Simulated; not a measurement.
Results of PBE0-D3(BJ) (plane waves, PAW) for rock-salt ScN.

Input file:

Input:
```yaml
crystal:
  lattice:
    - [0.0, 2.2592711794, 2.2592711794]
    - [2.2592711794, 0.0, 2.2592711794]
    - [2.2592711794, 2.2592711794, 0.0]
  atoms:
    - { symbol: Sc, position: [0.0, 0.0, 0.0] }
    - { symbol: N, position: [0.5, 0.5, 0.5] }
basis:
  ecutwfc: 460
  ecutrho_ratio: 4
  xc_grid: 2
kpoints:
  mp_grid: { grid: [10, 10, 10] }
hamiltonian:
  xc: pbe0
  dispersion: d3bj
  pseudopotentials: { kind: paw }
scf:
  occupations: { method: fermi_dirac, width: 0.01 }
  convergence: { dr2_threshold: 0.0000000002 }
output:
  forces: true
  stress: true
  eigenvalues: true
```

**Question.** How many irreducible k-points, plane waves at Γ does the program set up, and what pressure does the run end with?

**Answer.** 47 irreducible k-points, 531 plane waves at Γ; P = -9.88 GPa, so the cell is stretched on average and its volume would shrink at this level.

Excerpt of the program's output:

```
WARN output.stress: scf.exx.energy_threshold = 1e-6 eV is looser than the 2e-8 eV advised for a stress under a hybrid functional (1e-8 eV for each atom of the …
Crystal: 2 atoms, lattice volume = 23.064 Å³
Basis set: ecut = 460 eV, 531 PW (Γ), exchange–correlation on 48×48×48 points (8 copies of the dense FFT grid, shifted against one another)
Bands: 12, of which v1, the nominal top of the filled ones, is band 8 counted from 1 (7 counted from 0)
Symmetry: 48 space group operations
Space group: Fm-3m (ITA 225), of the structure as read, at distance tolerance 2.8e-5 Å
k-points: 47 of 1000
Functional: x = pbe(κ = 0.804, μ = 0.2195149727645171), c = pbe(β = 0.06672455060314922), warm-up for x = 0.75 pbe(κ = 0.804, μ = 0.2195149727645171) + 0.25 exact, c = pbe(β = 0.06672455060314922)
SCF iter   1: F=—  HF=-2524.419904 eV  |F-HF|=—  |Δ(HF+E_count)|=         —  Δρ=1.99e-3  dr2=9.39e-4
SCF iter   2: F=—  HF=-2524.420146 eV  |F-HF|=—  |Δ(HF+E_count)|=   2.42e-4  Δρ=1.20e-3  dr2=3.93e-4
  ...
SCF 1 converged in 7 iterations: F = -2524.420098 eV  dr2 = 2.95e-11
Crystal: 2 atoms, lattice volume = 23.064 Å³
Initial density: handed on by an earlier stage of this run
Functional: x = 0.75 pbe(κ = 0.804, μ = 0.2195149727645171) + 0.25 exact, c = pbe(β = 0.06672455060314922)
SCF 2 converged in 8 iterations: F = -2525.015887 eV  dr2 = 1.74e-11
Crystal: 2 atoms, lattice volume = 23.064 Å³
Crystal: 2 atoms, lattice volume = 23.064 Å³
SCF iter   6: F=—  HF=-2525.035303 eV  |F-HF|=—  |Δ(HF+E_count)|=   1.43e-9  Δρ=5.26e-7  dr2=3.88e-10
SCF iter   7: F=-2525.035303 eV  HF=-2525.035303 eV  |F-HF|=1.68e-11  |Δ(HF+E_count)|=   2.62e-9  Δρ=3.87e-7  dr2=5.02e-11
SCF 4 converged in 7 iterations: F = -2525.035303 eV  dr2 = 5.02e-11
Free energy (F): -2525.035303 eV
Internal energy: -2525.035303 eV  (E = F + TS)
E sigma→0 (E₀):  -2525.035303 eV
Fermi energy:    12.365151 eV
--- Forces (eV/Å), atoms counted from 1 ---
  atom   1  Sc    -0.00000000     0.00000000     0.00000000
  atom   2  N      0.00000000     0.00000000     0.00000000
--- Stress (GPa, compression-positive) ---
       -9.883369       0.000000      -0.000000
       -0.000000      -9.883369       0.000000
       -0.000000       0.000000      -9.883369
  P = ⅓ Tr σ = -9.8834 GPa (-98.834 kbar)
```

The cell is one volume of an energy–volume scan, off the minimum.

The PAW data were made under PBE.

Cost on a shared machine: very roughly 2.5 core-minutes.
